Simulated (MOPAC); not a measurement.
**SiH2 (SMILES [SiH2]) at MNDOD**

Aim: the adiabatic ionisation energy of SiH2 at MNDOD, from 2 runs. 

The results are computed with MOPAC 23.2.5.

3 further runs of the same task are left out: 3 set aside as unsound or not needed.

### Step 1. The system as given

SiH2 has 3 atoms, charge 0, and is taken as a singlet. As SMILES, `[SiH2]`. All atoms were displaced at random from a relaxed shape. The run starts from this shape.

Bond lengths: Si1–H2 1.497 Å, Si1–H3 1.547 Å. Angles: H2–Si1–H3 90.7°.

### Step 2. A geometry optimisation at MNDOD

File input.mop:

```
MULLIK GNORM=0.05 CYCLES=300 BONDS EF DISP MNDOD THREADS=1 AUX(PRECISION=6)
job H2Si

Si    -0.485288 +1     0.492252 +1    -0.221757 +1
H      0.818893 +1     0.589384 +1     0.507616 +1
H     -0.351335 +1    -1.047341 +1    -0.297201 +1
```

Command:

```console
$ mopac input.mop
```

input.out:

```text
MOPAC v23.2.5
MNDOD CALCULATION RESULTS
[...]
 *  GNORM      - EXIT WHEN GRADIENT NORM DROPS BELOW 0.050
[...]
           Empirical Formula: H2 Si  =     3 atoms
      MOLECULAR POINT GROUP   :   Cs
[...]
 CYCLE:     1 TIME:   0.000 TIME LEFT:  2.00D  GRAD.:    75.201 HEAT:  67.30642
[...]
 CYCLE:     8 TIME:   0.000 TIME LEFT:  2.00D  GRAD.:     0.006 HEAT:  63.20570
[...]
     SCF FIELD WAS ACHIEVED
[...]
                              SUM =         63.20570 KCAL/MOL = FINAL HEAT OF FORMATION
          TOTAL ENERGY            =       -112.10234 EV
          ELECTRONIC ENERGY       =       -186.05862 EV
          CORE-CORE REPULSION     =         73.95627 EV
          COSMO AREA              =         78.45 SQUARE ANGSTROMS
          COSMO VOLUME            =         64.21 CUBIC ANGSTROMS
          GRADIENT NORM           =          0.00599          =       0.00346 PER ATOM
          IONIZATION POTENTIAL    =          8.507349 EV
          HOMO LUMO ENERGIES (EV) =         -8.507 -0.353
          NO. OF FILLED LEVELS    =          3
          MOLECULAR WEIGHT        =         30.1013         POINT GROUP:  C2v
[...]
                             CARTESIAN COORDINATES
   1   Si       -0.462053108     0.462525478    -0.211815056
   2    H        0.774521204     0.667898796     0.490739870
   3    H       -0.429614746    -0.968936463    -0.332806061
           Empirical Formula: H2 Si  =     3 atoms
      MOLECULAR POINT GROUP   :   C2v
[...]
              NET ATOMIC CHARGES AND DIPOLE CONTRIBUTIONS
  ATOM NO.   TYPE          CHARGE      No. of ELECS.   s-Pop       p-Pop       d-Pop
    1         Si           0.655182        3.3448     1.69427     1.58435     0.06620
    2          H          -0.327592        1.3276     1.32759
    3          H          -0.327590        1.3276     1.32759
 DIPOLE           X         Y         Z       TOTAL
 POINT-CHG.    -1.997     1.929    -0.915     2.923
 HYBRID         1.522    -1.471     0.698     2.229
 SUM           -0.474     0.458    -0.217     0.695
[...]
 * JOB ENDED NORMALLY *
[...]
```

Wall time 0.06 s (1 thread of AMD EPYC 9R45 (Zen 5), shared host).

The path in brief:

| step | energy from the first frame kept (eV) | largest force (eV/Å) |
| --- | --- | --- |
| 0 | 0.0000 | 2.5212 |
| 1 | -0.1509 | 0.6668 |
| 2 | -0.1641 | 0.2940 |
| 3 | -0.1740 | 0.2619 |
| 4 | -0.1772 | 0.1482 |
| 5 | -0.1778 | 0.0279 |
| 6 | -0.1778 | 0.0091 |
| 7 | -0.1778 | 0.0002 |

After the run. Bond lengths: Si1–H2 1.437 Å, Si1–H3 1.437 Å. Angles: H2–Si1–H3 99.4°.

### Step 3. The doublet cation: a structure relaxation at MNDOD

File h2si.mop:

```
MNDOD GNORM=0.05 CYCLES=300 CHARGE=1 DISP UHF AUX(PRECISION=9) THREADS=1
job H2Si

Si -0.462053 1 0.462525 1 -0.211815 1
H 0.774521 1 0.667899 1 0.490740 1
H -0.429615 1 -0.968936 1 -0.332806 1
```

Command:

```console
$ mopac h2si.mop
```

h2si.out:

```text
MOPAC v23.2.5
MNDOD CALCULATION RESULTS
[...]
 *  GNORM      - EXIT WHEN GRADIENT NORM DROPS BELOW 0.050
[...]
           Empirical Formula: H2 Si  =     3 atoms
      MOLECULAR POINT GROUP   :   C2v
[...]
 CYCLE:     1 TIME:   0.000 TIME LEFT:  2.00D  GRAD.:    71.009 HEAT:  257.9186
[...]
 CYCLE:     8 TIME:   0.000 TIME LEFT:  2.00D  GRAD.:     0.009 HEAT:  251.2326
[...]
     SCF FIELD WAS ACHIEVED
[...]
                              SUM =        251.23262 KCAL/MOL = FINAL HEAT OF FORMATION
          TOTAL ENERGY            =       -103.94888 EV
          ELECTRONIC ENERGY       =       -179.77464 EV
          CORE-CORE REPULSION     =         75.82576 EV
          COSMO AREA              =         78.54 SQUARE ANGSTROMS
          COSMO VOLUME            =         64.29 CUBIC ANGSTROMS
          GRADIENT NORM           =          0.00904          =       0.00522 PER ATOM
          IONIZATION POTENTIAL    =         16.205048 EV
          ALPHA SOMO LUMO (EV)    =        -16.205 -7.358
          BETA  SOMO LUMO (EV)    =        -20.120 -7.727
          NO. OF ALPHA ELECTRONS  =          3
          NO. OF BETA  ELECTRONS  =          2
          MOLECULAR WEIGHT        =         30.1013         POINT GROUP:  C2v
[...]
                             CARTESIAN COORDINATES
   1   Si       -0.414434661     0.416614647    -0.189982985
   2    H        0.709119535     0.870190780     0.474265179
   3    H       -0.615579572    -0.928877798    -0.431577264
           Empirical Formula: H2 Si  =     3 atoms
      MOLECULAR POINT GROUP   :   C2v
[...]
              NET ATOMIC CHARGES AND DIPOLE CONTRIBUTIONS
  ATOM NO.   TYPE          CHARGE      No. of ELECS.   s-Pop       p-Pop       d-Pop
    1         Si           1.494722        2.5053     1.31271     1.13853     0.05404
    2          H          -0.247354        1.2474     1.24735
    3          H          -0.247368        1.2474     1.24737
 DIPOLE           X         Y         Z       TOTAL
 POINT-CHG.    -1.244     1.203    -0.570     1.822
 HYBRID         0.338    -0.327     0.155     0.494
 SUM           -0.907     0.877    -0.415     1.328
[...]
                    (S**2)  =    0.751241
[...]
 * JOB ENDED NORMALLY *
[...]
```

Run time: 0.06 s. Hardware: 1 thread of AMD EPYC 9R45 (Zen 5), shared host.

Step by step:

| step | energy from the first frame kept (eV) | largest force (eV/Å) |
| --- | --- | --- |
| 0 | 0.0000 | 2.5108 |
| 1 | -0.1315 | 1.1936 |
| 2 | -0.2240 | 0.7265 |
| 3 | -0.2805 | 0.4731 |
| 4 | -0.2897 | 0.0806 |
| 5 | -0.2899 | 0.0269 |
| 6 | -0.2899 | 0.0169 |
| 7 | -0.2899 | 0.0003 |

After the run. Bond lengths: Si1–H2 1.382 Å, Si1–H3 1.382 Å. Angles: H2–Si1–H3 121.5°.

### Step 4. Outcome

At MNDOD:

| quantity | value |
| --- | --- |
| run 1, MNDOD: total energy at the end | -4.11969 Eh |
| run 1, MNDOD: dipole moment | 0.69 D |
| run 1, MNDOD: HOMO energy | -8.51 eV |
| run 1, MNDOD: LUMO energy | -0.35 eV |
| run 1, MNDOD: HOMO–LUMO gap | 8.15 eV |
| run 1, MNDOD: heat of formation | 63.2 kcal/mol |
| doublet cation: total energy at the end | -3.82005 Eh |
| doublet cation: HOMO energy (over α and β) | -16.20 eV |
| doublet cation: LUMO energy (over α and β) | -7.73 eV |
| doublet cation: heat of formation | 251.2 kcal/mol |
| doublet cation: ⟨S²⟩ | 0.751 |
| adiabatic ionisation energy (to the doublet cation, no zero-point term) | 8.154 eV |

In words: The adiabatic ionisation energy (to the doublet cation, no zero-point term) is 8.15 eV (787 kJ/mol). The optimisation (run 1, MNDOD) took 7 steps and changed the energy by -0.178 eV. Mulliken charges (run 1, MNDOD) run from -0.50 on H3 to +1.01 on Si1. The optimisation (doublet cation) took 7 steps and changed the energy by -0.290 eV.
